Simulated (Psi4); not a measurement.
# SVWN5/cc-pVTZ run of SiH4 (silane)

What is the energy change on altering one bond length of SiH4 (silane) at SVWN5/cc-pVTZ? 

Program for the calculation: Psi4 1.11.

2 further runs of the same task are left out: 2 that didn't finish.

**1. The system as given**

SiH4 has 5 atoms, charge 0, and is taken as a singlet. As SMILES, `[SiH4]`. The shape is that of a PBE0-D4/def2-TZVP optimisation.

Bond lengths: Si1–H2 1.485 Å, Si1–H3 1.485 Å, Si1–H4 1.485 Å, Si1–H5 1.485 Å. Angles: H2–Si1–H3 109.5°, H2–Si1–H4 109.5°, H2–Si1–H5 109.5°, H3–Si1–H4 109.5°, H3–Si1–H5 109.5°, H4–Si1–H5 109.5°.

**2. A single-point energy at SVWN5/cc-pVTZ**

Input file calc.dat:

```
memory 1600 MB

molecule system {
  0 1
  Si     0.000000     0.000000    -0.000100
  H      0.967600    -0.688400     0.890900
  H     -1.331000     0.044900     0.656000
  H     -0.105100    -0.740300    -1.282600
  H      0.468500     1.383800    -0.264200
  symmetry c1
}

set {
  basis                cc-pVTZ
  puream               true
  e_convergence        1e-09
  d_convergence        1e-08
  scf_type             pk
  dft_radial_points    99
  dft_spherical_points 590
}

energy('scf', dft_functional={"name": "SVWN5", "x_functionals": {"LDA_X": {}}, "c_functionals": {"LDA_C_VWN": {}}})
```

On the command line:

```
$ psi4 -n 1 calc.dat calc.out
```

calc.out:

```text
[...]
  Running in c1 symmetry.
[...]
  Nuclear repulsion =   21.270588269772578
[...]
  Multiplicity = 1
[...]
  Nalpha       = 9
  Nbeta        = 9
[...]
    Number of basis functions: 90
[...]
   @RKS iter   1:  -290.59171269994903   -2.23115e-01   4.23332e-03 ADIIS/DIIS
[...]
   @RKS iter   9:  -290.67582710848893   -1.70530e-13   6.77718e-11 DIIS
[...]
    Orbital Energies [Eh]
    ---------------------
    Doubly Occupied:
       1A    -65.130118     2A     -5.020405     3A     -3.460669
       4A     -3.460668     5A     -3.460668     6A     -0.497519
       7A     -0.313309     8A     -0.313293     9A     -0.313278
[...]
  @RKS Final Energy:  -290.67582710848893
   => Energetics <=
    Nuclear Repulsion Energy =             21.2705882697725777
    One-Electron Energy =                -445.6133896587110712
    Two-Electron Energy =                 154.7605700006843961
    DFT Exchange-Correlation Energy =     -21.0935957202348980
    Empirical Dispersion Energy =           0.0000000000000000
    VV10 Nonlocal Energy =                  0.0000000000000000
    Total Energy =                       -290.6758271084889316
[...]
 Multipole Moments:
 ------------------------------------------------------------------------------------
     Multipole            Electronic (a.u.)      Nuclear  (a.u.)        Total (a.u.)
 ------------------------------------------------------------------------------------
 L = 1.  Multiply by 2.5417464519 to convert [e a0] to [Debye]
 Dipole X            :         -0.0000008            0.0000000           -0.0000008
 Dipole Y            :         -0.0000050            0.0000000           -0.0000050
 Dipole Z            :         -0.0005771            0.0004094           -0.0001677
 Magnitude           :                                                    0.0001678
[...]
```

It took 6.3 s on 1 thread of AMD EPYC 9R45 (Zen 5), shared host; peak memory 0.71 GiB.

**3. The distorted shape: energy and forces at SVWN5/cc-pVTZ**

Input file calc.in:

```
memory 1600 mb

molecule mol {
  0 1
  Si
  H 1 1.484596
  H 1 1.484602 2 109.45802
  H 1 1.484553 2 109.4747 3 -119.99887
  H 1 2.6723 4 109.47908 2 120.00376
  symmetry c1
  no_reorient
  no_com
}

set basis cc-pVTZ
set puream true
set e_convergence 1e-09
set d_convergence 1e-08
set scf_type pk
set dft_radial_points 99
set dft_spherical_points 590

e_tot, wfn = gradient('scf', dft_functional={"name": "SVWN5", "x_functionals": {"LDA_X": {}}, "c_functionals": {"LDA_C_VWN": {}}}, return_wfn=True)
oeprop(wfn, 'WIBERG_LOWDIN_INDICES', 'DIPOLE', 'QUADRUPOLE')
```

On the command line:

```
$ psi4 -i calc.in -o calc.out -n 1
```

calc.out:

```text
[...]
  Running in c1 symmetry.
[...]
  Nuclear repulsion =   18.856461159650692
[...]
  Multiplicity = 1
[...]
  Nalpha       = 9
  Nbeta        = 9
[...]
    Number of basis functions: 90
[...]
   @RKS iter   1:  -290.40795173205930   -1.87157e-01   4.94143e-03 ADIIS/DIIS
[...]
   @RKS iter  12:  -290.56395820514888   -1.42109e-12   4.99905e-10 DIIS
[...]
    Orbital Energies [Eh]
    ---------------------
    Doubly Occupied:
       1A    -65.177706     2A     -5.061633     3A     -3.505024
       4A     -3.500967     5A     -3.500967     6A     -0.500291
       7A     -0.330743     8A     -0.330713     9A     -0.237246
[...]
  @RKS Final Energy:  -290.56395820514888
   => Energetics <=
    Nuclear Repulsion Energy =             18.8564611596506921
    One-Electron Energy =                -440.3117200558308468
    Two-Electron Energy =                 151.8376538537143006
    DFT Exchange-Correlation Energy =     -20.9463531626829855
    Empirical Dispersion Energy =           0.0000000000000000
    VV10 Nonlocal Energy =                  0.0000000000000000
    Total Energy =                       -290.5639582051488787
[...]
  -Total Gradient:
     Atom            X                  Y                   Z
    ------   -----------------  -----------------  -----------------
       1       -0.030157508589     0.017374778618     0.012287774822
       2       -0.003728019530     0.002162067297    -0.003135328884
       3       -0.003728520953    -0.002233812708     0.003082889401
       4        0.000082915375     0.004356159234     0.003081385550
       5        0.037530991637    -0.021659238007    -0.015316842450
[...]
 Multipole Moments:
 ------------------------------------------------------------------------------------
     Multipole            Electronic (a.u.)      Nuclear  (a.u.)        Total (a.u.)
 ------------------------------------------------------------------------------------
 L = 1.  Multiply by 2.5417464519 to convert [e a0] to [Debye]
 Dipole X            :         -1.2461594            0.7941818           -0.4519776
 Dipole Y            :          0.7187144           -0.4579767            0.2607377
 Dipole Z            :          0.5082187           -0.3238313            0.1843874
 Magnitude           :                                                    0.5534136
 L = 2.  Multiply by 1.3450342976 to convert [e a0^2] to [Debye ang]
 Quadrupole XX       :        -36.0746111           22.0998294          -13.9747817
 Quadrupole XY       :          7.3634588           -6.6976019            0.6658569
[...]
```

Run time: 11 s. Hardware: 1 thread of AMD EPYC 9R45 (Zen 5), shared host; peak memory 0.7 GiB.

**4. Summary of results**

Level: SVWN5/cc-pVTZ.

| quantity | value |
| --- | --- |
| first shape: total energy | -290.67583 Eh |
| first shape: dipole moment | 0.00 D |
| first shape: HOMO energy | -8.52 eV |
| first shape: LUMO energy | 0.14 eV |
| first shape: HOMO–LUMO gap | 8.66 eV |
| distorted shape: total energy | -290.56396 Eh |
| distorted shape: dipole moment | 1.41 D |
| distorted shape: HOMO energy | -6.46 eV |
| distorted shape: LUMO energy | -3.72 eV |
| distorted shape: HOMO–LUMO gap | 2.74 eV |
| distorted shape: largest force on an atom | 2.363 eV/Å |
| energy change with the Si1–H5 bond stretched from 1.485 to 2.672 Å | 3.044 eV |

In words: One bond (distorted shape) is far stretched, which a spin-restricted single reference describes badly; a broken-symmetry solution may lie lower. With the Si1–H5 bond stretched from 1.485 to 2.672 Å the energy rises by 3.04 eV (294 kJ/mol). The first shape isn't relaxed at this level, so the change isn't measured from a minimum. A restricted reference can't describe the breaking bond well at this length.
